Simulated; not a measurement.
Input for the program: R-PBE0/def2-TZVPPD on H2O (SMILES O) with ghost functions, monomers drawn apart or pushed together. Files ending in .json are basis or fitting sets from the Basis Set Exchange.

Input:
```yaml
crystal:
  periodic: [false, false, false]
  atoms:
    - {symbol: O, position_ang: [0.76908816, 0.68805834, 0.74716409]}
    - {symbol: H, position_ang: [1.57405291, 0.16663466, 0.65640225]}
    - {symbol: H, position_ang: [0.17031394, 0.35819565, 0.06837880]}
basis:
  gaussian:
    orbitals: def2-TZVPPD.json
    ghost_atoms:
      - {symbol: Si, position_ang: [-1.42599261, -1.81306944, 5.19432021]}
      - {symbol: Si, position_ang: [-1.41419173, 0.44248758, 5.84782319]}
      - {symbol: H, position_ang: [-0.05297992, -2.29679951, 4.90349475]}
      - {symbol: H, position_ang: [-2.25406863, -2.01725807, 3.97925168]}
      - {symbol: H, position_ang: [-1.98472052, -2.68241277, 6.26207086]}
      - {symbol: H, position_ang: [-0.03291469, 0.97482477, 5.87530917]}
      - {symbol: H, position_ang: [-1.97926960, 0.57104260, 7.21683596]}
      - {symbol: H, position_ang: [-2.24647316, 1.25884538, 4.93516134]}
hamiltonian:
  xc: {name: PBE0}
scf: {lower_state_search: off}
```

Output:

```
Functional definition: PBE0
[...]
these checks for a lower state are left out or cut short: stability, starts, cluster_reference, orbital_swaps, neighbouring_geometries, increment
integrals: 0.19 GiB planned
1218 factors; their error is unknown
mean field: 1.36 GiB planned
mean field evaluation 1: about -2074.4751 eV, gradient 5.0e1 eV
mean field evaluation 2: about -2067.2037 eV, gradient 8.1e1 eV
mean field evaluation 4: about -2078.4886 eV, gradient 2.7e-1 eV
mean field evaluation 8: about -2078.4947 eV, gradient 2.2e-1 eV
mean field -2078.49469378 eV, -76.3832711420 hartree, gradient 3.3e-6 eV, S^2 0.000000; 0 other end points of the search recorded, 0 dependent functions left out
reference -2078.49472295 eV, -76.3832722142 hartree; 5, 5 occupied and 267, 267 virtual orbitals, 1218 factors
Total energy: -2078.49472295 eV, -76.3832722142 hartree
Checks for a lower state left out: stability, starts, cluster_reference, orbital_swaps, neighbouring_geometries, increment
```

The run converged.

Cost: roughly 2.7 core-seconds.
